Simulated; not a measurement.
C2H2FNO (`N#COCF`). Total charge 0; spin multiplicity 1. The geometry is a stationary point of PBE0-D4/def2-TZVP. It is one conformer, not always the lowest.

```xyz
7

N     0.761   -0.896    2.205
C     0.071   -0.509    1.368
O    -0.739   -0.071    0.466
C    -0.140    0.351   -0.750
F     0.221   -0.728   -1.475
H    -0.920    0.901   -1.274
H     0.746    0.953   -0.540
```

Q: What is the dipole moment at PBE/def2-TZVPP? (Best estimate.)

A: The calculation gave: 4.15 D, with components (-1.34, 2.63, -2.91) D in this frame, pointing from negative to positive charge.

Q: And with r2SCAN, B3LYP, ωB97M-V? (Estimate.)

A: the program gave: r2SCAN 4.27 D, B3LYP 4.24 D, ωB97M-V 4.24 D.

Q: Give the Mulliken charges with PBE, ωB97M-V, B3LYP in def2-TZVPP. (An estimate is asked.)

A: The calculation gave: 
```
atom    PBE  ωB97M-V  B3LYP
  N1  -0.01    -0.09  -0.05
  C2  -0.04     0.09   0.03
  O3  -0.15    -0.23  -0.22
  C4   0.13     0.15   0.19
  F5  -0.15    -0.18  -0.19
  H6   0.12     0.13   0.13
  H7   0.11     0.13   0.12
```

B3LYP here is the variant with VWN-RPA as its local correlation; programs differ in this.

Wall-clock times of runs on this molecule (7 atoms): PBE0-D4/def2-TZVPP single point, 1.8 s; wB97M-V/def2-TZVPP single point, 6 s; PBE0-D4/def2-TZVP relaxation, 23 s. They ran on 2 threads of AMD EPYC 7R13. The hosts were shared, so the times are rough. The program was a development build.
